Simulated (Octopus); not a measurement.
# CHF2 (difluoromethyl radical), step by step, part 2 of 4

Octopus 16.4. Earlier steps stand in the parts before.

## 3. Energy and forces at UPZ81 LDA (scalar, in the pseudopotentials, pseudodojo_pbesol potentials, box margin 4 angstrom, extra states 0, grid spacing 0.172 angstrom, mix field default) (run 5)

Input file geometry.xyz:

```xyz
4

F     -1.208200     0.264625    -0.141700
C      0.038600     0.063425     0.244400
F      0.433100    -1.166775    -0.029600
H      0.736500     0.838725    -0.073100
```

Launch:

```sh
$ OMP_NUM_THREADS=1 octopus > gs.log
```

Log:

```text
Version                : 16.4
************************** Calculation Mode **************************
Input: [CalculationMode = gs]
Input: [SpinComponents = polarized]
******************************* Space ********************************
Octopus will run in 3 dimension(s).
Octopus will treat the system as periodic in 0 dimension(s).
Input: [AllElectronType = no]
Input: [PseudopotentialSet = pseudodojo_pbesol]
Reading Coordinates from geometry.xyz
****************************** Species *******************************
  Species 'F'
    type             : pseudopotential
    file format      : UPF2
    valence charge   : 7.0
    atomic number    :   9
    form on file     : kleinman-bylander
    lmax             : 2
    llocal           : -1
    projectors per l : 2
    total projectors : 6
    application form : kleinman-bylander
    orbitals         :  4
    bound orbitals   :  4
  Species 'C'
    type             : pseudopotential
    file format      : UPF2
    valence charge   : 4.0
    atomic number    :   6
    form on file     : kleinman-bylander
    lmax             : 1
    llocal           : -1
    projectors per l : 2
    total projectors : 4
    application form : kleinman-bylander
    orbitals         :  4
    bound orbitals   :  4
  Species 'H'
    type             : pseudopotential
    file format      : UPF2
    valence charge   : 1.0
    atomic number    :   1
    form on file     : kleinman-bylander
    lmax             : 1
    llocal           : -1
    projectors per l : 2
    total projectors : 4
    application form : kleinman-bylander
    orbitals         :  1
    bound orbitals   :  1
***************************** Symmetries *****************************
Symmetry elements : (sigma)
Symmetry group    : Cs
Input: [CurvMethod = curv_affine]
Input: [DerivativesStencil = stencil_star]
Input: [SmearingFunction = semiconducting]
Input: [SymmetrizeDensity = no]
******************************* States *******************************
Total electronic charge  =       19.000
Number of states         =       10
States block-size        =        4
************************** Parallelization ***************************
Info: Octopus will run in *serial*
******************************** Grid ********************************
Simulation Box:
  Type = minimum
  Radius  [A] =   4.000
Main mesh:
  Spacing [A] = ( 0.172, 0.172, 0.172)    volume/point [A^3] =      0.00509
  # inner mesh =      86131
  # total mesh =     123415
  Grid Cutoff [eV] =  1271.059107    Grid Cutoff [Ry] =    93.421129
Input: [StatesPack = yes]
** Warning:
**   The XCFunctional that you selected does not match the one used
**   to generate the pseudopotentials.
Input: [StatesOrthogonalization = cholesky_serial]
**************************** Theory Level ****************************
Input: [TheoryLevel = kohn_sham]
Exchange-correlation:
  Exchange
    Slater exchange (LDA)
  Correlation
    Perdew & Zunger (Modified) (LDA)
****************************** Hartree *******************************
Input: [DressedOrbitals = no]
The chosen Poisson solver is 'interpolating scaling functions'
Input: [FilterPotentials = filter_TS]
Info: Pseudopotential for F
  Radii for localized parts:
    local part     =  1.2 A
    non-local part =  1.3 A
    orbitals       =  3.5 A
Info: Pseudopotential for C
  Radii for localized parts:
    local part     =  1.1 A
    non-local part =  1.0 A
    orbitals       =  4.8 A
Info: Pseudopotential for H
  Radii for localized parts:
    local part     =  1.0 A
    non-local part =  0.8 A
    orbitals       =  4.6 A
Input: [RelativisticCorrection = non_relativistic]
Input: [DFTULevel = dft_u_none]
Input: [MagneticConstrain = 0]
****************** Approximate memory requirements *******************
Mesh
  global  :       0.9 MiB
  local   :       3.8 MiB
  total   :       4.7 MiB
States
  real    :      18.8 MiB (par_kpoints + par_states + par_domains)
  complex :      37.7 MiB (par_kpoints + par_states + par_domains)
Info: Generating external potential
      done.
Input: [InteractionTiming = timing_exact]
Info: Octopus initialization completed.
Info: Starting calculation mode.
Info: Allocating ground state wave-functions
      Block       1 contains       4 states:       1 -       4
      Block       2 contains       4 states:       5 -       8
      Block       3 contains       2 states:       9 -      10
Info: Ground-state allocation done.
Info: Could not find 'restart/gs' directory for restart.
Info: No restart information will be read.
** Warning:
**   Unable to read wavefunctions.
**   Starting from scratch!
**************************** Eigensolver *****************************
Input: [Eigensolver = cg]
Input: [Preconditioner = pre_filter]
Input: [PreconditionerFilterFactor = 0.5000]
Input: [SubspaceDiagonalization = standard]
Input: [MixField = potential] (what to mix during SCF cycles)
Input: [MixingScheme = broyden]
Info: Mixing uses    4 steps and restarts after   20 steps.
Input: [LCAOStart = lcao_states]
Input: [LCAOScaleFactor = 1.000]
Input: [LCAOMaximumOrbitalRadius = 10.58 A]
Info: Double-precision storage for     8 extra orbitals will be allocated.
Input: [GuessMagnetDensity = ferromagnetic]
Info: Unnormalized total charge =     19.016752
Info: Renormalized total charge =     19.000000
Total Magnetic Moment:
 mz =   5.013180
Local Magnetic Moments (sphere radius [A] =   0.545):
 Ion                    mz
   1         F       0.568090
   2         C       0.499522
   3         F       0.568387
   4         H       0.385281
Info: Setting up Hamiltonian.
Info: Performing initial LCAO calculation with     13 orbitals.
Info: Getting Hamiltonian matrix elements.
Eigenvalues [eV]
 #st  Spin   Eigenvalue      Occupation
   1   up   -34.705273       1.000000
   1   dn   -32.902564       1.000000
   2   up   -33.304224       1.000000
   2   dn   -31.568048       1.000000
   3   up   -19.626253       1.000000
   3   dn   -17.403340       1.000000
   4   up   -16.532463       1.000000
   4   dn   -14.718561       1.000000
   5   up   -16.288330       1.000000
   5   dn   -14.072340       1.000000
   6   up   -14.936326       1.000000
   6   dn   -13.279125       1.000000
   7   up   -13.396826       1.000000
   7   dn   -11.804362       1.000000
   8   up   -12.971080       1.000000
   8   dn   -11.359501       1.000000
   9   up   -12.719062       1.000000
   9   dn   -10.257692       1.000000
  10   up    -6.591822       1.000000
  10   dn    -4.133097       0.000000
Info: Ground-state restart information will be written to 'restart/gs'.
Info: SCF using real wavefunctions.
Info: Starting SCF iteration.
*********************** SCF CYCLE ITER #    1 ************************
 etot  = -1.56664961E+03 abs_ev   =  6.33E+00 rel_ev   =  1.83E-02
 ediff =        5.76E+01 abs_dens =  4.26E+00 rel_dens =  2.24E-01
Converged eigenvectors: 0
#  State  Spin  Eigenvalue [eV]  Occupation    Error
      1    up      -34.982117    1.000000   ( 5.0E-02)
      2    up      -33.537838    1.000000   ( 3.9E-02)
      1    dn      -33.121876    1.000000   ( 4.7E-02)
      2    dn      -31.757786    1.000000   ( 3.7E-02)
      3    up      -20.329550    1.000000   ( 6.8E-02)
      3    dn      -17.860286    1.000000   ( 5.5E-02)
      4    up      -17.114706    1.000000   ( 8.8E-02)
      5    up      -17.040002    1.000000   ( 6.8E-02)
  [output of 2 eigenvalues skipped: maximum error = 6.6E-02]
      5    dn      -14.530541    1.000000   ( 7.2E-02)
      7    up      -13.516569    1.000000   ( 3.2E-02)
      6    dn      -13.458876    1.000000   ( 3.6E-02)
      8    up      -13.146505    1.000000   ( 6.7E-02)
      9    up      -13.068609    1.000000   ( 3.0E-02)
      7    dn      -11.907727    1.000000   ( 3.0E-02)
      8    dn      -11.445971    1.000000   ( 2.7E-02)
      9    dn      -10.712390    1.000000   ( 6.2E-02)
     10    up       -6.874840    1.000000   ( 5.1E-02)
     10    dn       -4.392511    0.000000   ( 5.2E-02)
                                                               ^
Total Magnetic Moment:
 mz =   1.000000
Local Magnetic Moments (sphere radius [A] =   0.545):
 Ion                    mz
   1         F       0.084016
   2         C       0.225950
   3         F       0.084401
   4         H       0.067032
*********************** SCF CYCLE ITER #    2 ************************
 etot  = -1.54011845E+03 abs_ev   =  1.67E+01 rel_ev   =  5.09E-02
 ediff =        9.75E-01 abs_dens =  5.65E-01 rel_dens =  2.97E-02
Converged eigenvectors: 0
#  State  Spin  Eigenvalue [eV]  Occupation    Error
      1    dn      -33.501850    1.000000   ( 9.1E-03)
      1    up      -32.942933    1.000000   ( 7.6E-03)
      2    dn      -31.985167    1.000000   ( 1.0E-02)
      2    up      -31.412102    1.000000   ( 7.7E-03)
      3    dn      -18.544328    1.000000   ( 1.6E-02)
      3    up      -18.028580    1.000000   ( 1.8E-02)
      4    dn      -15.515301    1.000000   ( 2.4E-02)
      5    dn      -15.487101    1.000000   ( 1.5E-02)
  [output of 2 eigenvalues skipped: maximum error = 1.9E-02]
      6    dn      -13.553938    1.000000   ( 8.2E-03)
      6    up      -13.513833    1.000000   ( 1.3E-02)
      7    dn      -11.887264    1.000000   ( 7.9E-03)
      7    up      -11.538791    1.000000   ( 8.5E-03)
      8    dn      -11.531508    1.000000   ( 8.1E-03)
      9    dn      -11.510356    1.000000   ( 1.8E-02)
      8    up      -10.922270    1.000000   ( 1.1E-02)
      9    up      -10.774792    1.000000   ( 1.5E-02)
     10    up       -5.715923    1.000000   ( 1.7E-02)
     10    dn       -4.549325    0.000000   ( 1.7E-02)
                                                                  ^
Total Magnetic Moment:
 mz =   1.000000
Local Magnetic Moments (sphere radius [A] =   0.545):
 Ion                    mz
   1         F       0.065123
   2         C       0.230214
   3         F       0.065453
   4         H       0.007676
[eigenvalue tables of the cycles between left out]
*********************** SCF CYCLE ITER #    3 ************************
 etot  = -1.52411251E+03 abs_ev   =  7.97E+00 rel_ev   =  2.49E-02
 ediff =        5.88E-01 abs_dens =  1.85E-01 rel_dens =  9.72E-03
*********************** SCF CYCLE ITER #    4 ************************
 etot  = -1.50989804E+03 abs_ev   =  7.97E+00 rel_ev   =  2.55E-02
 ediff =        5.22E-01 abs_dens =  1.55E-01 rel_dens =  8.15E-03
*********************** SCF CYCLE ITER #    5 ************************
 etot  = -1.51003423E+03 abs_ev   =  2.72E-01 rel_ev   =  8.71E-04
 ediff =        5.01E-03 abs_dens =  2.50E-02 rel_dens =  1.32E-03
*********************** SCF CYCLE ITER #    6 ************************
 etot  = -1.51198362E+03 abs_ev   =  1.01E+00 rel_ev   =  3.21E-03
 ediff =        7.16E-02 abs_dens =  3.48E-02 rel_dens =  1.83E-03
*********************** SCF CYCLE ITER #    7 ************************
 etot  = -1.51265865E+03 abs_ev   =  2.19E-01 rel_ev   =  6.99E-04
 ediff =        2.48E-02 abs_dens =  1.56E-02 rel_dens =  8.21E-04
*********************** SCF CYCLE ITER #    8 ************************
 etot  = -1.51235826E+03 abs_ev   =  1.76E-01 rel_ev   =  5.62E-04
 ediff =        1.10E-02 abs_dens =  4.57E-03 rel_dens =  2.40E-04
*********************** SCF CYCLE ITER #    9 ************************
 etot  = -1.51214296E+03 abs_ev   =  9.04E-02 rel_ev   =  2.88E-04
 ediff =        7.91E-03 abs_dens =  3.05E-03 rel_dens =  1.60E-04
*********************** SCF CYCLE ITER #   10 ************************
 etot  = -1.51219527E+03 abs_ev   =  4.48E-02 rel_ev   =  1.43E-04
 ediff =        1.92E-03 abs_dens =  6.49E-04 rel_dens =  3.42E-05
*********************** SCF CYCLE ITER #   11 ************************
 etot  = -1.51224316E+03 abs_ev   =  3.66E-02 rel_ev   =  1.17E-04
 ediff =        1.76E-03 abs_dens =  6.03E-04 rel_dens =  3.17E-05
*********************** SCF CYCLE ITER #   12 ************************
 etot  = -1.51223756E+03 abs_ev   =  2.76E-03 rel_ev   =  8.82E-06
 ediff =        2.06E-04 abs_dens =  2.77E-04 rel_dens =  1.46E-05
*********************** SCF CYCLE ITER #   13 ************************
 etot  = -1.51222819E+03 abs_ev   =  4.35E-03 rel_ev   =  1.39E-05
 ediff =        3.44E-04 abs_dens =  1.65E-04 rel_dens =  8.71E-06
*********************** SCF CYCLE ITER #   14 ************************
 etot  = -1.51223048E+03 abs_ev   =  2.40E-03 rel_ev   =  7.65E-06
 ediff =        8.40E-05 abs_dens =  5.02E-05 rel_dens =  2.64E-06
*********************** SCF CYCLE ITER #   15 ************************
 etot  = -1.51223189E+03 abs_ev   =  7.48E-04 rel_ev   =  2.39E-06
 ediff =        5.18E-05 abs_dens =  2.56E-05 rel_dens =  1.35E-06
*********************** SCF CYCLE ITER #   16 ************************
 etot  = -1.51223222E+03 abs_ev   =  5.53E-05 rel_ev   =  1.76E-07
 ediff =        1.21E-05 abs_dens =  1.26E-05 rel_dens =  6.61E-07
Converged eigenvectors: 0
#  State  Spin  Eigenvalue [eV]  Occupation    Error
      1    up      -32.684017    1.000000   ( 1.3E-06)
      1    dn      -32.455775    1.000000   ( 8.4E-07)
      2    up      -31.104526    1.000000   ( 5.1E-07)
      2    dn      -30.908172    1.000000   ( 8.8E-07)
      3    up      -17.570805    1.000000   ( 6.0E-07)
      3    dn      -17.158332    1.000000   ( 4.7E-07)
      4    up      -14.576198    1.000000   ( 2.6E-06)
      5    up      -14.403903    1.000000   ( 4.2E-07)
  [output of 2 eigenvalues skipped: maximum error = 1.6E-06]
      6    up      -13.085754    1.000000   ( 1.2E-06)
      6    dn      -12.529779    1.000000   ( 1.6E-06)
      7    up      -11.117959    1.000000   ( 1.1E-06)
      7    dn      -10.820222    1.000000   ( 7.5E-07)
      8    up      -10.535981    1.000000   ( 4.2E-07)
      8    dn      -10.425212    1.000000   ( 7.0E-07)
      9    up      -10.378692    1.000000   ( 9.9E-07)
      9    dn      -10.144518    1.000000   ( 4.3E-06)
     10    up       -5.083009    1.000000   ( 7.8E-07)
     10    dn       -3.476730    0.000000   ( 6.0E-07)
                                                                 ^
Total Magnetic Moment:
 mz =   1.000000
Local Magnetic Moments (sphere radius [A] =   0.545):
 Ion                    mz
   1         F       0.071352
   2         C       0.218536
   3         F       0.071580
   4         H       0.020860
*********************** SCF CYCLE ITER #   17 ************************
 etot  = -1.51223178E+03 abs_ev   =  4.41E-04 rel_ev   =  1.41E-06
 ediff =        1.60E-05 abs_dens =  1.10E-05 rel_dens =  5.77E-07
Converged eigenvectors: 0
#  State  Spin  Eigenvalue [eV]  Occupation    Error
      1    up      -32.684011    1.000000   ( 9.8E-07)
      1    dn      -32.455759    1.000000   ( 6.5E-07)
      2    up      -31.104517    1.000000   ( 4.9E-07)
      2    dn      -30.908153    1.000000   ( 7.2E-07)
      3    up      -17.570782    1.000000   ( 6.8E-07)
      3    dn      -17.158299    1.000000   ( 7.7E-07)
      4    up      -14.576187    1.000000   ( 1.5E-06)
      5    up      -14.403874    1.000000   ( 7.8E-07)
  [output of 2 eigenvalues skipped: maximum error = 1.2E-06]
      6    up      -13.085738    1.000000   ( 1.0E-06)
      6    dn      -12.529753    1.000000   ( 1.4E-06)
      7    up      -11.117939    1.000000   ( 9.9E-07)
      7    dn      -10.820193    1.000000   ( 5.8E-07)
      8    up      -10.535961    1.000000   ( 4.1E-07)
      8    dn      -10.425184    1.000000   ( 6.3E-07)
      9    up      -10.378662    1.000000   ( 9.8E-07)
      9    dn      -10.144475    1.000000   ( 3.2E-06)
     10    up       -5.082990    1.000000   ( 4.9E-07)
     10    dn       -3.476697    0.000000   ( 4.3E-07)
                                                                 ^
Total Magnetic Moment:
 mz =   1.000000
Local Magnetic Moments (sphere radius [A] =   0.545):
 Ion                    mz
   1         F       0.071352
   2         C       0.218536
   3         F       0.071580
   4         H       0.020860
Info: SCF converged in   17 iterations
** Warning:
**   Some of the states are not fully converged!
Info: Number of matrix-vector products:       3463
Octopus emitted 3 warnings.
```

Wall time 13 s (1 thread of Intel Xeon 6975P-C (Granite Rapids), shared host); peak memory 0.12 GiB.

[end of part 2 of 4]
